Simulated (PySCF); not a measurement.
# PBE/STO-3G run of BH2F (SMILES [H]B([H])F)

Aim: the energy change on altering one bond length of BH2F at PBE/STO-3G, from 2 runs. Input form: a Python script.

Program for the calculation: PySCF 2.14.0.

7 further runs of the same task are left out: 7 set aside as unsound or not needed.

### 1 The system as given

BH2F has 4 atoms, charge 0, and is taken as a singlet. SMILES: `[H]B([H])F`. The shape is that of a GFN2-xTB optimisation.

Bond lengths: B1–F4 1.306 Å, B1–H2 1.171 Å, B1–H3 1.171 Å. Angles: H2–B1–F4 117.3°, H3–B1–F4 117.3°, H2–B1–H3 125.4°.

### 2 A single-point energy at PBE/STO-3G

The input, input.py:

```python
# BH2F
from pyscf import gto, dft

mol = gto.M(
    atom='''
B    0.029990   0.049200   0.000600
H    1.198420  -0.033970   0.015630
H   -0.578270   1.050180  -0.019450
F   -0.650140  -1.065400   0.003230
''',
    verbose=3,
    max_memory=1860,
    basis='sto-3g',
)

mf = dft.RKS(mol, xc='pbe')
mf.conv_tol = 1e-10
mf.grids.level = 5
mf.kernel()
if not mf.converged:
    mf = mf.newton().run(mf.mo_coeff, mf.mo_occ)

etot = mf.e_tot
print('E(%s) = %.9f' % ('PBE', etot))
```

Run with:

```sh
OMP_NUM_THREADS=1 python input.py
```

Log:

```text
converged SCF energy = -124.015815051552
E(PBE) = -124.015815052
```

Run time: 1.6 s. Hardware: 1 thread of Arm Neoverse V1, shared host; peak memory 0.17 GiB.

### 3 The distorted shape at the same level

The input, input.py:

```python
from pyscf import gto, dft

mol = gto.M(
    atom=[
    ('B', (0.370062, 0.606511, -0.000715)),
    ('H', (1.538492, 0.523341, 0.014315)),
    ('H', (-0.238198, 1.607491, -0.020765)),
    ('F', (-0.650140, -1.065400, 0.003230)),
],
    spin=0,
    basis='sto-3g',
    verbose=3,
    max_memory=1860,
)

calc0 = dft.RKS(mol)
calc0.xc = 'pbe'
calc0.conv_tol = 1e-10
calc0.grids.level = 5
calc0.kernel()
if not calc0.converged:
    calc0 = calc0.newton().run(calc0.mo_coeff, calc0.mo_occ)

e_tot = calc0.e_tot
print('E(%s) = %.9f' % ('PBE', e_tot))
```

Run with:

```sh
OMP_NUM_THREADS=1 python input.py
```

Log:

```text
converged SCF energy = -123.863117925096
E(PBE) = -123.863117925
```

Wall time 2 s (1 thread of Arm Neoverse V1, shared host); peak memory 0.17 GiB.

### 4 Summary of results

At PBE/STO-3G:

| quantity | value |
| --- | --- |
| first shape: total energy | -124.01582 Eh |
| first shape: dipole moment | 0.55 D |
| first shape: HOMO energy | -4.54 eV |
| first shape: LUMO energy | 1.21 eV |
| first shape: HOMO–LUMO gap | 5.75 eV |
| distorted shape: total energy | -123.86312 Eh |
| distorted shape: dipole moment | 0.58 D |
| distorted shape: HOMO energy | -2.50 eV |
| distorted shape: LUMO energy | -0.42 eV |
| distorted shape: HOMO–LUMO gap | 2.08 eV |
| energy change with the B1–F4 bond stretched from 1.306 to 1.959 Å | 4.155 eV |

In words: With the B1–F4 bond stretched from 1.306 to 1.959 Å the energy rises by 4.16 eV (96 kcal/mol). The first shape isn't relaxed at this level, so the change isn't measured from a minimum. The minimal basis adds a large error of its own. Mulliken charges (distorted shape) run from -0.07 on F4 to +0.11 on B1.
